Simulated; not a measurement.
Input (CCSD(T)/aug-cc-pVDZ):

Input:
```yaml
crystal:
  periodic: [false, false, false]
  atoms:
    - {symbol: C, position_ang: [-0.10644814, 0.00012443, 0.65826033]}
    - {symbol: C, position_ang: [-0.01250920, 1.23540580, -0.20866068]}
    - {symbol: C, position_ang: [-0.01309094, -1.23546271, -0.20828770]}
    - {symbol: H, position_ang: [0.75140505, 0.00002762, 1.35496915]}
    - {symbol: H, position_ang: [0.06818934, 2.15573248, 0.38660255]}
    - {symbol: H, position_ang: [0.06717427, -2.15564754, 0.38725335]}
    - {symbol: H, position_ang: [0.85621810, 1.26051106, -0.94069973]}
    - {symbol: H, position_ang: [-0.90284048, 1.36033553, -0.84804432]}
    - {symbol: H, position_ang: [-0.90348099, -1.36016621, -0.84763366]}
    - {symbol: H, position_ang: [0.85562439, -1.26119803, -0.94031908]}
basis:
  gaussian:
    orbitals: aug-cc-pVDZ
total_charge: -1
magnetization: {spin_polarized: false}
correlation: {method: ccsd_t, electrons: outside_noble_gas}
output: {forces: true}
```

Output:

```
WARN dft: RAYON_NUM_THREADS=4 ignored (pool sized by the plan → 4); use --threads N
Functional definition: HF
integrals: 0.29 GiB planned
1301 factors; integrals over basis functions are off by at most 7.1e-4 eV
mean field: 0.44 GiB planned
mean field evaluation 1: about -3197.2890 eV, gradient 2.5e1 eV
mean field evaluation 2: about -3197.2892 eV, gradient 2.5e1 eV
mean field evaluation 4: about -3199.4669 eV, gradient 4.3e0 eV
mean field evaluation 8: about -3199.5439 eV, gradient 4.1e-2 eV
mean field evaluation 16: about -3199.4667 eV, gradient 4.3e0 eV
mean field evaluation 32: about -3191.7574 eV, gradient 1.2e1 eV
mean field -3199.54397427 eV, -117.5810723256 hartree, gradient 1.5e-6 eV, S^2 0.000000; 0 other end points of the search recorded, 0 dependent functions left out
3 core orbitals not correlated
reference -3199.54397427 eV, -117.5810723256 hartree; 10, 10 occupied and 119, 119 virtual orbitals, 1301 factors
densities: 1.68 GiB planned
second order -13.16764100 eV of doubles, -0.00000000 eV of singles
coupled cluster: 0.89 GiB planned
cycle   1  -13.85307535 eV  change   -6.9e-1 eV  update   1.0e-1
cycle   2  -14.16373939 eV  change   -3.1e-1 eV  update   3.8e-2
cycle   3  -14.29851590 eV  change   -1.3e-1 eV  update   3.2e-2
cycle   4  -14.32117695 eV  change   -2.3e-2 eV  update   1.6e-2
cycle   5  -14.31491229 eV  change    6.3e-3 eV  update   1.3e-2
cycle   6  -14.31426055 eV  change    6.5e-4 eV  update   8.9e-3
cycle   7  -14.31618994 eV  change   -1.9e-3 eV  update   4.6e-3
cycle   8  -14.31611249 eV  change    7.7e-5 eV  update   2.3e-3
cycle   9  -14.31669705 eV  change   -5.8e-4 eV  update   1.1e-3
cycle  10  -14.31731704 eV  change   -6.2e-4 eV  update   4.7e-4
cycle  11  -14.31699059 eV  change    3.3e-4 eV  update   2.7e-4
cycle  12  -14.31695333 eV  change    3.7e-5 eV  update   1.5e-4
cycle  13  -14.31698750 eV  change   -3.4e-5 eV  update   9.7e-5
cycle  14  -14.31697190 eV  change    1.6e-5 eV  update   6.0e-5
cycle  15  -14.31701031 eV  change   -3.8e-5 eV  update   3.1e-5
cycle  16  -14.31702809 eV  change   -1.8e-5 eV  update   1.6e-5
cycle  17  -14.31702540 eV  change    2.7e-6 eV  update   7.2e-6
cycle  18  -14.31702140 eV  change    4.0e-6 eV  update   3.9e-6
cycle  19  -14.31702157 eV  change   -1.7e-7 eV  update   2.2e-6
cycle  20  -14.31702206 eV  change   -4.9e-7 eV  update   1.3e-6
perturbative correction -0.53077898 eV, -0.0195057679 hartree
the calculation of the forces begins
Total energy: -3214.39177532 eV, -118.1267189499 hartree
Atom 0 at    -0.106448     0.000124     0.658260 Å, force    -0.041040     0.000039     0.194371 eV/Å
Atom 1 at    -0.012509     1.235406    -0.208661 Å, force    -0.113688     0.314273    -0.195617 eV/Å
Atom 2 at    -0.013091    -1.235463    -0.208288 Å, force    -0.113836    -0.314279    -0.195522 eV/Å
Atom 3 at     0.751405     0.000028     1.354969 Å, force     0.275423    -0.000022     0.286754 eV/Å
Atom 4 at     0.068189     2.155732     0.386603 Å, force     0.015054     0.348084     0.229692 eV/Å
Atom 5 at     0.067174    -2.155648     0.387253 Å, force     0.014890    -0.348022     0.229797 eV/Å
Atom 6 at     0.856218     1.260511    -0.940700 Å, force     0.268184    -0.150895    -0.096749 eV/Å
Atom 7 at    -0.902840     1.360336    -0.848044 Å, force    -0.286614     0.035518    -0.177971 eV/Å
Atom 8 at    -0.903481    -1.360166    -0.847634 Å, force    -0.286630    -0.035436    -0.177960 eV/Å
Atom 9 at     0.855624    -1.261198    -0.940319 Å, force     0.268255     0.150740    -0.096794 eV/Å
Dipole moment:     0.195612    -0.000101    -0.361320 e Å
```
